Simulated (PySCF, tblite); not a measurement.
# H₉O₅−, an ion with solvent molecules: NMR shifts, interaction energy, spin-spin couplings and core binding energies

Aim: the NMR shifts, interaction energy, spin-spin couplings and core binding energies of `[OH-]` with 4 × `O`.

Programs: tblite 0.8.0 and PySCF 2.14.0. All values are calculated, for the isolated system unless a continuum is named. Atoms count from 0, parts from 1.

## 1. Starting point

14 atoms, charge -1, multiplicity 1; geometry: rigid parts in contact. Parts: 1 = atoms 0–1, `[OH-]`, charge -1; 2 = atoms 2–4, `O`, charge 0; 3 = atoms 5–7, `O`, charge 0; 4 = atoms 8–10, `O`, charge 0; 5 = atoms 11–13, `O`, charge 0.

## 2. Search for minima with GFN2-xTB

The job: settings as JSON, then the geometry in Å.

```
{"job": {"kind": "dock", "xc": "GFN2-xTB", "basis": "xTB"}, "charge": -1, "multiplicity": 1, "parts": [{"atoms": "0-1", "charge": -1, "multiplicity": 1}, {"atoms": "2-4", "charge": 0, "multiplicity": 1}, {"atoms": "5-7", "charge": 0, "multiplicity": 1}, {"atoms": "8-10", "charge": 0, "multiplicity": 1}, {"atoms": "11-13", "charge": 0, "multiplicity": 1}]}
O      0.430489    -0.063132    -0.009204
H     -0.315327     0.229221    -0.534212
O     -0.762023    -0.906246     2.099728
H     -0.078287    -1.409489     2.543204
H     -0.293451    -0.558978     1.257316
O      2.105654    -0.694448    -1.754149
H      1.386756    -0.504769    -0.994699
H      2.686579     0.061051    -1.680465
O      1.256833     2.188031     0.856672
H      0.651120     2.313829     1.588735
H      0.985341     1.266779     0.481057
O      3.328394    -2.859807    -2.750739
H      2.749978    -2.098751    -2.509852
H      3.916041    -2.939526    -1.997260
```

Method: GFN2-xTB search for minima from random contacts, gas phase.

On the command line:

```sh
$ OMP_NUM_THREADS=1 python cluster_run.py task.json out
```

One launch serves the whole session: the jobs run in the order shown.

The log of the run:

```text
step      E/eV     max force
  0    -683.10605    0.117
  1    -683.10671    0.076
  2    -683.10791    0.105
  3    -683.10907    0.104
  4    -683.10965    0.073
  5    -683.11031    0.076
  6    -683.11102    0.102
  7    -683.11197    0.126
  8    -683.11280    0.094
  9    -683.11331    0.059
 10    -683.11365    0.056
 11    -683.11403    0.080
 12    -683.11462    0.117
 13    -683.11540    0.117
 14    -683.11617    0.068
 15    -683.11677    0.065
 16    -683.11729    0.072
 17    -683.11786    0.095
 18    -683.11845    0.077
 19    -683.11904    0.067
 20    -683.11969    0.074
 21    -683.12072    0.139
 22    -683.12209    0.215
 23    -683.12426    0.210
 24    -683.12617    0.194
 25    -683.12797    0.191
 26    -683.12869    0.270
 27    -683.13000    0.148
 28    -683.13206    0.091
 29    -683.13397    0.189
 30    -683.13537    0.104
 31    -683.13593    0.192
 32    -683.13716    0.101
 33    -683.13877    0.071
 34    -683.14027    0.073
 35    -683.14062    0.080
 36    -683.14083    0.114
 37    -683.14109    0.053
 38    -683.14134    0.040
 39    -683.14187    0.048
 40    -683.14231    0.040
 41    -683.14274    0.074
 42    -683.14308    0.061
 43    -683.14382    0.075
 44    -683.14443    0.075
 45    -683.14516    0.130
 46    -683.14312    0.427
 47    -683.14600    0.103
 48    -683.14651    0.091
 49    -683.14406    0.601
 50    -683.14877    0.086
 51    -683.14958    0.058
 52    -683.15080    0.236
 53    -683.15165    0.084
 54    -683.15287    0.071
 55    -683.15552    0.107
 56    -683.15716    0.106
 57    -683.15786    0.154
 58    -683.15889    0.124
 59    -683.15956    0.162
 60    -683.16096    0.083
 61    -683.16167    0.323
 62    -683.16370    0.094
 63    -683.16509    0.059
 64    -683.16611    0.134
 65    -683.16702    0.147
 66    -683.16795    0.123
 67    -683.16986    0.092
 68    -683.17082    0.119
 69    -683.17187    0.111
 70    -683.17397    0.090
 71    -683.17526    0.115
 72    -683.17694    0.114
 73    -683.17793    0.102
 74    -683.17863    0.088
 75    -683.17917    0.071
 76    -683.17985    0.068
 77    -683.18058    0.050
 78    -683.18107    0.173
 79    -683.18172    0.056
 80    -683.18228    0.048
 81    -683.18322    0.052
 82    -683.18366    0.049
 83    -683.18429    0.047
 84    -683.18464    0.051
 85    -683.18488    0.046
 86    -683.18503    0.036
 87    -683.18515    0.038
 88    -683.18532    0.042
 89    -683.18554    0.042
 90    -683.18579    0.051
 91    -683.18609    0.049
 92    -683.18645    0.064
 93    -683.18688    0.071
 94    -683.18730    0.059
 95    -683.18767    0.056
 96    -683.18799    0.055
 97    -683.18838    0.061
 98    -683.18890    0.074
 99    -683.18974    0.076
100    -683.19063    0.102
101    -683.19164    0.101
102    -683.19211    0.192
103    -683.19325    0.115
104    -683.19401    0.110
105    -683.19559    0.126
106    -683.19736    0.186
107    -683.19827    0.092
108    -683.19920    0.150
109    -683.20009    0.170
110    -683.20080    0.142
111    -683.20142    0.086
112    -683.20171    0.112
113    -683.20193    0.070
114    -683.20230    0.071
115    -683.20326    0.181
116    -683.20405    0.092
117    -683.20517    0.077
118    -683.20581    0.178
119    -683.20661    0.049
120    -683.20692    0.081
121    -683.20720    0.051
122    -683.20752    0.057
123    -683.20815    0.052
124    -683.20870    0.156
125    -683.20941    0.195
126    -683.21019    0.115
127    -683.21099    0.084
128    -683.21205    0.151
129    -683.21397    0.104
130    -683.21507    0.168
131    -683.21655    0.142
132    -683.21776    0.130
133    -683.21886    0.121
134    -683.21959    0.116
135    -683.22024    0.056
136    -683.22084    0.078
137    -683.22142    0.044
138    -683.22182    0.035
139    -683.22217    0.049
140    -683.22242    0.041
141    -683.22270    0.047
142    -683.22294    0.042
143    -683.22318    0.056
144    -683.22343    0.047
145    -683.22376    0.062
146    -683.22417    0.054
147    -683.22468    0.072
148    -683.22529    0.083
149    -683.22615    0.093
150    -683.22724    0.097
151    -683.22830    0.098
152    -683.22903    0.160
153    -683.22978    0.099
154    -683.23048    0.135
155    -683.23137    0.086
156    -683.23227    0.071
157    -683.23307    0.086
158    -683.23380    0.067
159    -683.23436    0.097
160    -683.23541    0.071
161    -683.23688    0.085
162    -683.23805    0.070
163    -683.23904    0.067
164    -683.24033    0.123
165    -683.24196    0.141
166    -683.24353    0.110
167    -683.24437    0.153
168    -683.24455    0.187
169    -683.24550    0.086
170    -683.24586    0.064
171    -683.24639    0.083
172    -683.24697    0.080
173    -683.24774    0.082
174    -683.24878    0.111
175    -683.25011    0.134
176    -683.25181    0.142
177    -683.25414    0.156
178    -683.25731    0.172
179    -683.25816    0.131
180    -683.26201    0.225
181    -683.26467    0.270
182    -683.27115    0.308
183    -683.27339    0.732
184    -683.27752    0.429
185    -683.28608    0.180
186    -683.29271    0.421
187    -683.29783    0.524
188    -683.30116    0.157
189    -683.30387    0.288
190    -683.30615    0.366
191    -683.30930    0.273
192    -683.31141    0.164
193    -683.31322    0.170
194    -683.31454    0.099
195    -683.31565    0.137
196    -683.31673    0.057
197    -683.31768    0.051
198    -683.31797    0.053
199    -683.31821    0.049
200    -683.31840    0.037
201    -683.31840    0.037
202    -683.32424    0.164
203    -683.32619    0.146
204    -683.32796    0.180
205    -683.32926    0.058
206    -683.33005    0.089
207    -683.32987    0.229
208    -683.33029    0.133
209    -683.33078    0.168
210    -683.33138    0.132
211    -683.32989    0.307
212    -683.33179    0.045
213    -683.33119    0.166
214    -683.33209    0.100
215    -683.33182    0.105
216    -683.33239    0.046
217    -683.33247    0.083
218    -683.33268    0.054
219    -683.33297    0.040
220    -683.33315    0.037
221    -683.33317    0.049
222    -683.33323    0.048
223    -683.33327    0.014

distinct minima (kcal/mol above the one taken): 0.00 0.93 0.57 1.86
by PBE0-D3(BJ)/def2-SVP single points: 0.00 0.73 0.73 2.70
binding energy -92.988 kcal/mol
```

Step by step:

| step | energy from step 0 (eV) | largest force (eV/Å) |
| --- | --- | --- |
| 0 | 0.0000 | 0.1176 |
| 9 | -0.0073 | 0.0586 |
| 18 | -0.0124 | 0.0771 |
| 27 | -0.0240 | 0.1482 |
| 36 | -0.0348 | 0.1140 |
| 45 | -0.0391 | 0.1300 |
| 54 | -0.0468 | 0.0707 |
| 63 | -0.0590 | 0.0587 |
| 72 | -0.0709 | 0.1139 |
| 81 | -0.0772 | 0.0513 |
| 90 | -0.0797 | 0.0514 |
| 99 | -0.0837 | 0.0761 |
| 108 | -0.0932 | 0.1498 |
| 117 | -0.0991 | 0.0769 |
| 126 | -0.1041 | 0.1153 |
| 135 | -0.1142 | 0.0552 |
| 144 | -0.1174 | 0.0474 |
| 153 | -0.1237 | 0.0988 |
| 162 | -0.1320 | 0.0707 |
| 171 | -0.1403 | 0.0833 |
| 180 | -0.1560 | 0.2254 |
| 189 | -0.1978 | 0.2874 |
| 198 | -0.2119 | 0.0528 |
| 207 | -0.2238 | 0.2293 |
| 216 | -0.2263 | 0.0459 |
| 223 | -0.2272 | 0.0145 |

Distances of close pairs at the start and the end, largest changes first:

| bond | before (Å) | after (Å) | change (Å) |
| --- | --- | --- | --- |
| O2–H4 | 1.025 | 1.058 | +0.033 |
| O5–H6 | 1.063 | 1.043 | -0.020 |
| O11–H13 | 0.959 | 0.977 | +0.018 |
| O8–H10 | 1.031 | 1.017 | -0.014 |
| O11–H12 | 0.986 | 0.975 | -0.011 |
| O5–H7 | 0.956 | 0.958 | +0.002 |
| O0–H1 | 0.958 | 0.956 | -0.002 |
| O8–H9 | 0.958 | 0.959 | +0.000 |

Contacts between the parts in the structure taken on (a selection, picked against the atoms' radii; other short pairs can be missing):

| atoms | distance (Å) | kind (by distance and angle) | angle (°) |
| --- | --- | --- | --- |
| H4···O0 | 1.46 | hydrogen bond | 176 |
| H6···O0 | 1.48 | hydrogen bond | 176 |
| H10···O0 | 1.56 | hydrogen bond | 171 |
| H13···O2 | 1.84 | hydrogen bond | 165 |
| H12···O5 | 1.85 | hydrogen bond | 165 |

Minima and a leading contact of each: 0.00 kcal/mol, H4···O0 1.46 Å (hydrogen bond); 0.94 kcal/mol, O0···H4 1.01 Å (bond); 0.57 kcal/mol, O0···H4 1.05 Å (bond); 1.86 kcal/mol, O0···H3 1.01 Å (bond).

## 3. Geometry optimisation at PBE0-D3(BJ)/def2-SVPD

The job: settings as JSON, then the geometry in Å.

```
{"job": {"xc": "PBE0", "basis": "def2-SVPD", "d3": "d3bj", "grid": 2, "kind": "geom", "shake": 0.01}, "charge": -1, "multiplicity": 1, "parts": [{"atoms": "0-1", "charge": -1, "multiplicity": 1}, {"atoms": "2-4", "charge": 0, "multiplicity": 1}, {"atoms": "5-7", "charge": 0, "multiplicity": 1}, {"atoms": "8-10", "charge": 0, "multiplicity": 1}, {"atoms": "11-13", "charge": 0, "multiplicity": 1}]}
O      0.640569     0.343458    -0.526437
H     -0.265710     0.250523    -0.888113
O      0.960266    -1.542373     1.052771
H      1.813544    -1.255802     1.503446
H      0.791887    -0.756964     0.371930
O      2.192340    -0.401482    -2.346569
H      1.528394    -0.081274    -1.621114
H      3.043846    -0.034511    -2.048258
O      0.381911     2.100073     1.384682
H      0.288176     1.467699     2.096765
H      0.497205     1.483800     0.567861
O      2.249677    -2.888032    -1.030712
H      2.202084    -2.108804    -1.645416
H      1.717426    -2.567741    -0.260721
```

The log of the run:

```text
step   0  E = -380.98730971  max force = 0.035124
step   1  E = -380.99194691  max force = 0.020690
step   2  E = -380.99241745  max force = 0.006038
step   3  E = -380.99218229  max force = 0.006929
step   4  E = -380.99254861  max force = 0.001516
step   5  E = -380.99255676  max force = 0.001814
step   6  E = -380.99259754  max force = 0.000725
step   7  E = -380.99262504  max force = 0.000456
step   8  E = -380.99265719  max force = 0.000541
step   9  E = -380.99269747  max force = 0.000341
step  10  E = -380.99274417  max force = 0.000389
step  11  E = -380.99279263  max force = 0.000419
step  12  E = -380.99283362  max force = 0.000418
step  13  E = -380.99285270  max force = 0.000374
step  14  E = -380.99287253  max force = 0.000352
step  15  E = -380.99292055  max force = 0.000499
step  16  E = -380.99295050  max force = 0.000349
step  17  E = -380.99296179  max force = 0.000158
optimisation converged
```

Run time: 2.3 min. Hardware: 1 thread of AMD EPYC 9R45, shared host; peak memory 0.84 GiB.

Relaxation path: (the energy doesn't fall at every step)

| step | energy from step 0 (eV) | largest force component (eV/Å) |
| --- | --- | --- |
| 0 | 0.0000 | 1.8061 |
| 1 | -0.1262 | 1.0639 |
| 2 | -0.1390 | 0.3105 |
| 3 | -0.1326 | 0.3563 |
| 4 | -0.1426 | 0.0780 |
| 5 | -0.1428 | 0.0933 |
| 6 | -0.1439 | 0.0373 |
| 7 | -0.1446 | 0.0234 |
| 8 | -0.1455 | 0.0278 |
| 9 | -0.1466 | 0.0175 |
| 10 | -0.1479 | 0.0200 |
| 11 | -0.1492 | 0.0215 |
| 12 | -0.1503 | 0.0215 |
| 13 | -0.1508 | 0.0192 |
| 14 | -0.1514 | 0.0181 |
| 15 | -0.1527 | 0.0257 |
| 16 | -0.1535 | 0.0179 |
| 17 | -0.1538 | 0.0081 |

Distances of close pairs at the start and the end, largest changes first:

| bond | before (Å) | after (Å) | change (Å) |
| --- | --- | --- | --- |
| O2–H3 | 1.007 | 0.960 | -0.047 |
| O2–H4 | 1.053 | 1.024 | -0.029 |
| O0–H1 | 0.980 | 0.960 | -0.020 |
| O8–H10 | 1.030 | 1.010 | -0.019 |
| O11–H12 | 0.994 | 0.976 | -0.018 |
| O11–H13 | 0.989 | 0.974 | -0.015 |
| O5–H7 | 0.974 | 0.959 | -0.015 |
| O5–H6 | 1.034 | 1.027 | -0.008 |

The next job starts from the end point, and lists it.

| at the end point | value |
| --- | --- |
| point group (found at 0.08 Å tolerance) | C1 |
| rotational constants (GHz, main isotopes) | 3.343, 1.453, 1.092 |

Contacts at the end point (a selection, picked against the atoms' radii; other short pairs can be missing):

| atoms | distance (Å) | kind (by distance and angle) | angle (°) |
| --- | --- | --- | --- |
| H6···O0 | 1.53 | hydrogen bond | 176 |
| H4···O0 | 1.55 | hydrogen bond | 174 |
| H10···O0 | 1.61 | hydrogen bond | 174 |
| H12···O5 | 1.91 | hydrogen bond | 167 |
| H13···O2 | 1.94 | hydrogen bond | 166 |

Against the parts relaxed at this level the binding energy is -92.00 kcal/mol, without counterpoise.

## 4. Shielding tensors: PBE0/aug-pcSseg-1

The job: settings as JSON, then the geometry in Å.

```
{"job": {"kind": "nmr", "xc": "PBE0", "basis": "aug-pcSseg-1"}, "charge": -1, "multiplicity": 1, "parts": [{"atoms": "0-1", "charge": -1, "multiplicity": 1}, {"atoms": "2-4", "charge": 0, "multiplicity": 1}, {"atoms": "5-7", "charge": 0, "multiplicity": 1}, {"atoms": "8-10", "charge": 0, "multiplicity": 1}, {"atoms": "11-13", "charge": 0, "multiplicity": 1}]}
O      0.456078     0.271670    -0.529419
H     -0.446176     0.262557    -0.856665
O      0.986719    -1.629707     1.117660
H      1.695738    -1.225158     1.622555
H      0.715319    -0.894145     0.459499
O      2.066815    -0.420444    -2.394296
H      1.396283    -0.120678    -1.676925
H      2.817758     0.161744    -2.263968
O      0.651444     2.129216     1.306295
H      0.338332     1.629659     2.063264
H      0.588859     1.460540     0.551539
O      2.528369    -2.874421    -0.992875
H      2.436909    -2.104368    -1.584905
H      1.989647    -2.607984    -0.226451
```

Method: GIAO PBE0/aug-pcSseg-1 NMR shielding, non-relativistic, gas phase.

The log of the run:

```text
coarse grid: 11016 points
cycle   1  E = -380.7773190267  dE = -9.335e-02  |g| = 1.451e+00  |ddm| = 7.640e+00
cycle   2  E = -380.1878561835  dE =  5.895e-01  |g| = 2.272e+00  |ddm| = 4.895e+00
cycle   3  E = -381.1584022467  dE = -9.705e-01  |g| = 1.401e-01  |ddm| = 3.438e+00
cycle   4  E = -381.1599612899  dE = -1.559e-03  |g| = 1.176e-01  |ddm| = 4.052e-01
cycle   5  E = -381.1623407535  dE = -2.379e-03  |g| = 1.350e-02  |ddm| = 1.338e-01
cycle   6  E = -381.1623674829  dE = -2.673e-05  |g| = 5.640e-03  |ddm| = 2.985e-02
cycle   7  E = -381.1623725756  dE = -5.093e-06  |g| = 1.472e-03  |ddm| = 6.239e-03
final grid: 104392 points
cycle   8  E = -381.2346750880  dE = -5.459e-05  |g| = 9.882e-03  |ddm| = 2.460e-01
cycle   9  E = -381.2346576491  dE =  1.744e-05  |g| = 1.409e-02  |ddm| = 2.854e-02
cycle  10  E = -381.2346908760  dE = -3.323e-05  |g| = 6.273e-04  |ddm| = 1.380e-02
cycle  11  E = -381.2346909129  dE = -3.698e-08  |g| = 4.469e-04  |ddm| = 1.202e-03
cycle  12  E = -381.2346909469  dE = -3.399e-08  |g| = 7.375e-05  |ddm| = 7.237e-04
cycle  13  E = -381.2346909479  dE = -9.859e-10  |g| = 2.672e-05  |ddm| = 1.762e-04
converged SCF energy = -381.2346909479

GIAO shielding tensors (ppm)
atom      isotropic    diamagn.    paramagn.     s11        s22        s33       span
  0 O      259.751     424.074    -164.322    236.875    260.113    282.266     45.391
  1 H       32.509      32.884      -0.375     27.075     28.421     42.031     14.955
  2 O      288.252     432.958    -144.706    262.209    272.886    329.659     67.450
  3 H       31.906      41.494      -9.588     26.051     27.823     41.845     15.794
  4 H       19.174      16.707       2.467      3.619      6.603     47.299     43.680
  5 O      287.105     438.124    -151.019    256.481    273.172    331.662     75.180
  6 H       18.928      13.664       5.264      3.204      5.466     48.114     44.910
  7 H       32.022      40.070      -8.048     25.958     27.435     42.673     16.715
  8 O      301.561     419.521    -117.960    260.230    290.196    354.257     94.027
  9 H       32.369      40.909      -8.540     25.087     29.004     43.017     17.930
 10 H       21.133      15.593       5.540      5.867      8.474     49.057     43.189
 11 O      307.009     418.466    -111.457    271.543    303.776    345.708     74.165
 12 H       26.649      28.234      -1.585     14.045     19.445     46.456     32.412
 13 H       27.059      29.184      -2.125     14.719     19.947     46.512     31.792

== part 1 alone, relaxed ==
coarse grid: 1712 points
cycle   1  E = -75.4762818617  dE =  2.779e-02  |g| = 1.003e+00  |ddm| = 1.075e+00
cycle   2  E = -72.5237609896  dE =  2.953e+00  |g| = 2.859e+00  |ddm| = 1.778e+01
cycle   3  E = -75.6670073687  dE = -3.143e+00  |g| = 3.242e-01  |ddm| = 1.778e+01
cycle   4  E = -75.6969098958  dE = -2.990e-02  |g| = 4.426e-02  |ddm| = 2.933e-01
cycle   5  E = -75.6973095035  dE = -3.996e-04  |g| = 1.447e-02  |ddm| = 4.091e-02
cycle   6  E = -75.6973453649  dE = -3.586e-05  |g| = 6.185e-03  |ddm| = 7.300e-03
cycle   7  E = -75.6973520667  dE = -6.702e-06  |g| = 2.323e-03  |ddm| = 2.383e-03
final grid: 16584 points
cycle   8  E = -75.7129779598  dE =  1.352e-05  |g| = 1.142e-02  |ddm| = 8.626e-03
cycle   9  E = -75.7128811001  dE =  9.686e-05  |g| = 2.517e-02  |ddm| = 1.870e-02
cycle  10  E = -75.7130021551  dE = -1.211e-04  |g| = 2.945e-04  |ddm| = 1.308e-02
cycle  11  E = -75.7130021735  dE = -1.840e-08  |g| = 3.381e-05  |ddm| = 2.153e-04
cycle  12  E = -75.7130021738  dE = -2.723e-10  |g| = 4.330e-06  |ddm| = 2.629e-05
converged SCF energy = -75.7130021738

GIAO shielding tensors (ppm)
atom      isotropic    diamagn.    paramagn.     s11        s22        s33       span
  0 O      370.680     397.252     -26.572    350.488    350.490    411.061     60.572
  1 H       36.549      35.558       0.991     30.318     30.318     49.010     18.692

== part 2 alone, relaxed ==
coarse grid: 2328 points
cycle   1  E = -76.2565075257  dE = -9.115e-03  |g| = 6.338e-01  |ddm| = 1.439e+00
cycle   2  E = -76.1518047771  dE =  1.047e-01  |g| = 9.860e-01  |ddm| = 1.045e+00
cycle   3  E = -76.3294373753  dE = -1.776e-01  |g| = 3.079e-02  |ddm| = 6.509e-01
cycle   4  E = -76.3296169086  dE = -1.795e-04  |g| = 4.924e-03  |ddm| = 2.368e-02
cycle   5  E = -76.3296206552  dE = -3.747e-06  |g| = 7.306e-04  |ddm| = 2.748e-03
final grid: 21952 points
cycle   6  E = -76.3443437983  dE = -6.426e-06  |g| = 4.315e-03  |ddm| = 7.935e-03
cycle   7  E = -76.3443402435  dE =  3.555e-06  |g| = 6.255e-03  |ddm| = 6.282e-03
cycle   8  E = -76.3443467940  dE = -6.551e-06  |g| = 1.145e-04  |ddm| = 3.694e-03
cycle   9  E = -76.3443467967  dE = -2.644e-09  |g| = 6.463e-06  |ddm| = 1.098e-04
cycle  10  E = -76.3443467967  dE = -1.552e-11  |g| = 8.628e-07  |ddm| = 6.947e-06
converged SCF energy = -76.3443467967

GIAO shielding tensors (ppm)
atom      isotropic    diamagn.    paramagn.     s11        s22        s33       span
  0 O      324.436     391.973     -67.537    297.135    314.239    361.935     64.800
  1 H       30.804      30.713       0.091     23.516     25.139     43.756     20.239
  2 H       30.804      30.713       0.091     23.516     25.139     43.756     20.240
```

It took 14 s on 1 thread of AMD EPYC 9R45, shared host; peak memory 0.9 GiB.

No reference compound was run at this level, so shieldings alone are listed.

| atoms | environment | σ (ppm) |
| --- | --- | --- |
| H6 | hydrogen on an oxygen | 18.93 |
| H4 | hydrogen on an oxygen | 19.17 |
| H10 | hydrogen on an oxygen | 21.13 |
| H12 | hydrogen on an oxygen | 26.65 |
| H13 | hydrogen on an oxygen | 27.06 |
| H3 | hydrogen on an oxygen | 31.91 |
| H7 | hydrogen on an oxygen | 32.02 |
| H9 | hydrogen on an oxygen | 32.37 |
| H1 | hydrogen on an oxygen | 32.51 |
| O0 | oxygen bonded to H | 259.8 |
| O5 | oxygen bonded to 2 H | 287.1 |
| O2 | oxygen bonded to 2 H | 288.3 |
| O8 | oxygen bonded to 2 H | 301.6 |
| O11 | oxygen bonded to 2 H | 307.0 |

The run also stored atomic charges by several schemes (e):

| atoms | IAO | Hirshfeld | ESP fit |
| --- | --- | --- | --- |
| O0 | -0.82 | -0.35 | -0.79 |
| O2 | -0.78 | -0.34 | -0.83 |
| O5 | -0.78 | -0.34 | -0.86 |
| O8 | -0.82 | -0.40 | -0.81 |
| O11 | -0.82 | -0.40 | -0.95 |

Mulliken charges and Mayer bond orders break down with diffuse functions, so they are left out here.

With diffuse functions Mulliken charges and Mayer bond orders lose their meaning; the other schemes are steadier.

Against the parts alone, each relaxed by itself:

| atom | σ alone (ppm) | σ in the cluster | shift on binding (ppm) |
| --- | --- | --- | --- |
| O0 | 370.68 | 259.75 | +110.93 |
| O5 | 324.44 | 287.10 | +37.33 |
| O2 | 324.44 | 288.25 | +36.18 |
| O8 | 324.44 | 301.56 | +22.88 |
| O11 | 324.44 | 307.01 | +17.43 |
| H6 | 30.80 | 18.93 | +11.88 |
| H4 | 30.80 | 19.17 | +11.63 |
| H10 | 30.80 | 21.13 | +9.67 |
| H12 | 30.80 | 26.65 | +4.15 |

(Continued in part 2 of 4.)
